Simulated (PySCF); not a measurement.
# [CHO2]− (formate(1-)): levels of theory compared

Wanted: a comparison of 6 runs (B3LYP/STO-3G, M06-2X/STO-3G, wB97X-V/STO-3G, BCCD(T)/STO-3G, CCSDTQ/STO-3G, QCISD(T)/STO-3G) of [CHO2]− (formate(1-)). 

The results are computed with PySCF 2.14.0.

5 further runs of the same task are left out: 5 set aside as unsound or not needed.

### 1 The structure to begin with

[CHO2]− has 4 atoms, charge -1, and is taken as a singlet. SMILES: `O=C[O-]`. The coordinates come from a GFN2-xTB relaxation.

Bond lengths: O1–C2 1.230 Å, C2–O3 1.230 Å, C2–H4 1.190 Å. Angles: O1–C2–O3 131.6°, O1–C2–H4 114.2°, O3–C2–H4 114.2°.

### 2 The energy at B3LYP/STO-3G (run 1)

File calc.py:

```python
from pyscf import gto, dft

mol = gto.M(
    atom='''
O     -2.222299     0.027004     0.794101
C     -0.030500    -0.074550     0.029253
O      1.477823    -1.837267    -0.099985
H      0.774958     1.884813    -0.723368
''',
    max_memory=1860,
    unit='bohr',
    basis='sto-3g',
    spin=0,
    verbose=3,
    charge=-1,
)

mf = dft.RKS(mol, xc='b3lyp')
mf.conv_tol = 1e-10
mf.grids.level = 5
mf.kernel()
if not mf.converged:
    mf = mf.newton().run(mf.mo_coeff, mf.mo_occ)

energy = mf.e_tot
print('E(%s) = %.9f' % ('B3LYP', energy))
```

Started as:

```console
$ OMP_NUM_THREADS=1 python calc.py
```

What it wrote:

```text
converged SCF energy = -186.397114261863
E(B3LYP) = -186.397114262
```

Wall time 2.4 s (1 thread of Arm Neoverse V1, shared host); peak memory 0.18 GiB.

### 3 A single-point energy at M06-2X/STO-3G (run 2)

File input.xyz:

```xyz
4

O     -1.175990     0.014290     0.420220
C     -0.016140    -0.039450     0.015480
O      0.782030    -0.972240    -0.052910
H      0.410090     0.997400    -0.382790
```

File input.py:

```python
from pyscf import gto, dft

molecule = gto.M(
    atom='input.xyz',
    basis='sto-3g',
    max_memory=1860,
    verbose=3,
    charge=-1,
)

mf = dft.RKS(molecule, xc='m06-2x')
mf.conv_tol = 1e-10
mf.grids.level = 5
mf.kernel()
if not mf.converged:
    mf = mf.newton().run(mf.mo_coeff, mf.mo_occ)

e_final = mf.e_tot
print('E = %.10f Eh' % e_final)
```

Started as:

```console
$ OMP_NUM_THREADS=1 python input.py
```

What it wrote:

```text
converged SCF energy = -186.400633485492
E = -186.4006334855 Eh
```

Run time: 3 s. Hardware: 1 thread of Arm Neoverse V1, shared host; peak memory 0.19 GiB.

Runs 3 to 4 aren't shown in full; the table further down has their settings and results.

### 4 A single-point energy at CCSDTQ/STO-3G (run 5)

Edit input.xyz of step 3 so:

```diff
@@ -1,3 +1,3 @@
 4
-
+CHO2
 O     -1.175990     0.014290     0.420220
```

File input.py:

```python
# formate(1-)
from pyscf import gto, cc

mol = gto.Mole()
mol.atom = 'input.xyz'
mol.verbose = 3
mol.max_memory = 1860
mol.spin = 0
mol.basis = 'sto-3g'
mol.charge = -1
mol.build()

myscf = mol.RHF()
myscf.conv_tol = 1e-10
myscf.kernel()
if not myscf.converged:
    myscf = myscf.newton().run(myscf.mo_coeff, myscf.mo_occ)

mycc = cc.CCSDTQ(myscf, frozen=3)
mycc.kernel()
etot = mycc.e_tot
print('E = %.10f Eh' % etot)
```

Started as:

```console
$ OMP_NUM_THREADS=1 python input.py
```

What it wrote:

```text
converged SCF energy = -185.451462857489
_make_eris_incore_RCCSDTQ
RCCSDTQ converged
E(RCCSDTQ) = -185.6243865897429   E_corr = -0.172923732254103
E_corr(same-spin) = -0.0334949577677166
E_corr(oppo-spin) = -0.139428774486386
E = -185.6243865897 Eh
```

It took 17 s on 1 thread of Arm Neoverse V1, shared host; peak memory 0.14 GiB.

### 5 The energy at QCISD(T)/STO-3G (run 6)

File run.py:

```python
# formate(1-)
from pyscf import gto, cc

mol = gto.Mole()
mol.atom = '''
O     -1.175990     0.014290     0.420220
C     -0.016140    -0.039450     0.015480
O      0.782030    -0.972240    -0.052910
H      0.410090     0.997400    -0.382790
'''
mol.spin = 0
mol.max_memory = 1860
mol.verbose = 3
mol.basis = 'sto-3g'
mol.charge = -1
mol.build()

myscf = mol.RHF()
myscf.conv_tol = 1e-10
myscf.kernel()
if not myscf.converged:
    myscf = myscf.newton().run(myscf.mo_coeff, myscf.mo_occ)

mycc = cc.QCISD(myscf, frozen=3)
mycc.kernel()
e_t = mycc.qcisd_t()
e_final = mycc.e_tot + e_t
print('Final energy', e_final)
```

Started as:

```console
$ OMP_NUM_THREADS=1 python run.py
```

What it wrote:

```text
converged SCF energy = -185.451462857489
E(QCISD) = -185.614871794702  E_corr = -0.1634089372131972
QCISD(T) correction = -0.00981233358364495
Final energy -185.62468412828562
```

It took 0.93 s on 1 thread of Arm Neoverse V1, shared host; peak memory 0.12 GiB.

### 6 The series

```tsv
run	level	nlc grid	integration grid	energy (Eh)	HOMO energy (eV)	LUMO energy (eV)	HOMO–LUMO gap (eV)	wall time
1	B3LYP/STO-3G	–	5	-186.397114	6.24	14.22	7.98	2.4 s
2	M06-2X/STO-3G	–	5	-186.400633	4.28	15.73	11.45	3 s
3	wB97X-V/STO-3G	1	5	-186.362074	3.47	17.10	13.63	13 s
4	BCCD(T)/STO-3G	–	–	-185.623386	–	–	–	1.1 s
5	CCSDTQ/STO-3G	–	–	-185.624387	2.13	18.99	16.85	17 s
6	QCISD(T)/STO-3G	–	–	-185.624684	2.13	18.99	16.85	0.93 s
```

### 7 Summary of results

| quantity | value |
| --- | --- |
| run 6: total energy | -185.62468 Eh |
| run 6: HOMO energy (Hartree–Fock orbitals) | 2.13 eV |
| run 6: LUMO energy (Hartree–Fock orbitals) | 18.99 eV |
| run 6: HOMO–LUMO gap (to an unbound level, set by the basis) | 16.85 eV |
| run 6: correlation energy (3 core orbitals frozen) | -173.2 mEh |
| run 6: (T) correction | -9.81 mEh |
| run 6: T1 diagnostic | 0.019 |

What this shows: Over runs 1, 2, 3 the HOMO–LUMO gap runs from 7.98 eV (B3LYP/STO-3G) to 13.63 eV (wB97X-V/STO-3G). The empty levels of an anion lie above zero and hang on the basis. Totals of different functionals can't be ranked against each other. In runs 1, 2, 3, 5, 6 the HOMO lies above zero, so the outermost electron may be held by the basis alone. In runs 1, 2, 3, 4, 5, 6 the basis is minimal, so the values are rough. All runs together took 38 s, the longest 17 s.
